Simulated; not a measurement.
The input (input.yaml):

```yaml
crystal:
  periodic: [false, false, false]
  atoms:
    - { symbol: C, position_ang: [-0.1042, -0.6397, 1.4812] }
    - { symbol: O, position_ang: [0.529, -0.6148, 0.2265] }
    - { symbol: C, position_ang: [0.0413, 0.3834, -0.6862] }
    - { symbol: O, position_ang: [1.2156, 0.7719, -1.508] }
    - { symbol: F, position_ang: [-0.2278, 1.4945, 0.011] }
    - { symbol: S, position_ang: [-1.3253, -0.1334, -1.6556] }
    - { symbol: H, position_ang: [1.1332, -1.37522, 0.41835] }
    - { symbol: H, position_ang: [-1.1947, -0.6789, 1.3251] }
    - { symbol: H, position_ang: [0.0782, 0.339, 2.0643] }
    - { symbol: H, position_ang: [1.4691, 1.553, -1.0239] }
    - { symbol: H, position_ang: [-0.641, -1.0909, -2.281] }
basis:
  gaussian: { orbitals: def2-SVP }
hamiltonian:
  xc: b3lyp
relax:
  f_tol: 0.02
  max_steps: 50
```

Run as:

```bash
$ dft run input.yaml --threads 2 --pin off --max-ram 3072MiB --backend cpu --events-out ev --progress --plain --runs-dir out
```

Hardware: 2 threads of AMD EPYC 9R45 96-Core Processor (Zen 5), with other jobs on the host.

Q: Roughly how long does this run take, and how much memory?

A: 30 s, with a peak of 0.28 GiB, for 24 ionic steps.
